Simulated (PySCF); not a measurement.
CH$_{3}$F, charge -1, doublet, at the geometry of the source list (a state made from the parent by changing its charge; the spin is typed, not shown lowest) (in this run its highest filled SCF level lies above zero, so its values depend strongly on the basis, on diffuse functions most of all), with bond 4-1 at 1.6 times its length. Base run: BLYP/STO-3G (PySCF).

Geometry (Å):
```xyz
5

C     -0.0686     0.0103     0.0072
F      1.2724    -0.1911    -0.1329
H     -0.3261    -0.1444     1.0558
H     -0.4243     1.6466    -0.4848
H     -0.5868    -0.7078    -0.6298
```
Charge -1, spin multiplicity 2.
Orbitals are unrestricted.
All else is at PySCF's defaults.
Base energy -137.37393 Eh.

Each row names what was changed in the base input (with any setting that the change needs).

| change | ΔE vs base (mEh) | SCF cycles | <S^2> | outcome |
|---|---|---|---|---|
| base | 0.000 | 9 | 0.750 | converged |
| init_guess = mod_huckel | 0.000 | 10 | 0.750 | converged |
| conv_tol = 1e-4 | 0.003 | 5 | 0.750 | converged |
| diis = off; damp = 0.6 (with mf.diis_start_cycle = 200; with mf.max_cycle = 150) | 0.000 | 19 | 0.750 | converged |
| diis_space = 2 | 0.000 | 16 | 0.750 | converged |
| diis_space = 20 | 0.000 | 9 | 0.750 | converged |
| solver = newton; init_guess = 1e | 0.000 | - | 0.750 | converged |
| diis = off (with mf.max_cycle = 100) | - | 100 | - | not converged |
| conv_tol_grad = 1e-7 | 0.000 | 10 | 0.750 | converged |
| conv_tol = 1e-12 | 0.000 | 10 | 0.750 | converged |
| conv_tol = 1e-11 | 0.000 | 10 | 0.750 | converged |
| init_guess = vsap | 0.000 | 10 | 0.750 | converged |
| level_shift = 0.5 (with mf.max_cycle = 100) | 0.000 | 22 | 0.750 | converged |

Open shells are given as the SCF converged; they aren't shown to be the lowest states, and a large step between rows can be another state.
